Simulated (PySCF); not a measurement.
C₂H₅OP.
Structure used (GFN2-xTB), in Å, numbered top down from 1:
```
atom  x, y, z in Å
O1     1.9455   -0.2884    1.1924
P2     1.0780   -0.0520    0.0382
C3    -0.5720   -0.7433   -0.1518
C4    -0.5074    0.7939    0.1191
H5     1.6638    0.1421   -1.1949
H6    -0.9578   -1.0373   -1.1150
H7    -0.9432   -1.3476    0.6652
H8    -0.8572    1.4294   -0.6790
H9    -0.8361    1.1093    1.1005
```

Definitions: NICS(0) = −σiso at the ring centroid; NICS(1) = −σiso and NICS(1)zz = −σzz at ±1 Å along the ring normal z. Level: GIAO PBE0/pcSseg-1 (PySCF, non-relativistic, gas phase) on the GFN2-xTB geometry, one conformer.

Ring bond lengths (Å), with Mayer bond orders in brackets: P2–C3 1.799 (0.90), C3–C4 1.562 (0.90), C4–P2 1.799 (0.90).

Problem. Give the NICS values of each ring in ppm.

Solution. 
| ring | type | NICS(0) | NICS(1), two faces | NICS(1)zz, two faces | rms pucker (Å) | centre to ring atoms, mean (Å) |
| --- | --- | --- | --- | --- | --- | --- |
| P2–C3–C4 | 3-membered ring with P; formal bonds all single | -22.8 | -9.0 / -4.4 | -16.4 / -8.0 | 0.00 | 0.99 |

Problem. What can be read from them?

Solution. 
- P2–C3–C4: mean NICS(1)zz -12.2 ppm, shielded. P2, C3, C4 have four or more neighbours; no verdict on aromaticity is drawn. The two faces differ by 8.4 ppm, so no symmetry operation interchanges them. NICS(0) lies 16 ppm below the mean NICS(1).

Problem. How shielded are the nuclei of the rings and their hydrogens (means over atoms taken as equivalent)?

Solution. 
```tsv
atoms	environment	σ isotropic (ppm)	principal values of the symmetric part, first atom (ppm)
P2	phosphoryl phosphorus	426.9	261.7, 285.5, 733.5
C3 (×2)	sp3 carbon bound to phosphorus	179.8	154.6, 173.0, 211.4
H5	P–H hydrogen	24.89	19.4, 22.3, 33.0
H6 (×2)	methylene hydrogen	31.02	25.6, 27.4, 40.0
H7 (×2)	methylene hydrogen	30.11	25.6, 27.5, 37.2
```

Time and hardware: the PBE0/pcSseg-1 NMR shielding run behind this (9 atoms in its input) needed 6.7 s (wall time) on one thread of Arm Neoverse V2, with a peak memory of 0.45 GiB. The host was shared, so the time is rough.
